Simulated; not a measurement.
Two isomers of C3H6OS: A = `SC1COC1`, B = `C=C(S)OC`.

Gas-phase electronic energies from the program, PBE0-D4/def2-TZVP geometries. CCSD(T)/CBS is the MP2 limit (def2-TZVPP, def2-QZVPP) plus CCSD(T) − MP2 in def2-TZVPP, frozen cores. DFT in def2-TZVPP. B3LYP here is the variant with VWN-RPA as its local correlation; programs differ in this. One conformer a species, not always the lowest.

Question: Which isomer does CCSD(T)/CBS put lower? Give the gap. (An estimate is asked.)

Answer: Computed: B, by 6.4 kcal/mol.

Question: Give E(B) − E(A) in kcal/mol with PBE0-D4, CCSD/def2-TZVPP, HF/def2-TZVPP, B2PLYP, B3LYP, B3LYP-D4, r2SCAN-D4. (Estimate.)

Answer: the program gave: PBE0-D4 -4.9, CCSD/def2-TZVPP -5.3, HF/def2-TZVPP -7.2, B2PLYP -8.7, B3LYP -9.9, B3LYP-D4 -9.8, r2SCAN-D4 -8.8. None reverses the order clearly.

Largest T1 diagnostic: 0.012.

From PBE to PBE0 (25 % exact exchange), in def2-TZVPP and without D4, E(B) − E(A) moves by +2.4 kcal/mol. In def2-TZVPP, CCSD(T) changes the Hartree–Fock value by +1.1 kcal/mol (the triples alone add −0.8 kcal/mol) and MP2 changes it by +1.2 kcal/mol.

Wall-clock times of runs on species here (11 atoms): PBE0-D4/def2-TZVPP single point (2 runs), 2.1 to 2.2 s each; PBE0-D4/def2-TZVP vibrational analysis, 1.9 min. They ran on 4 threads of Arm Neoverse V2. The hosts were shared with other jobs. The program was a development build.
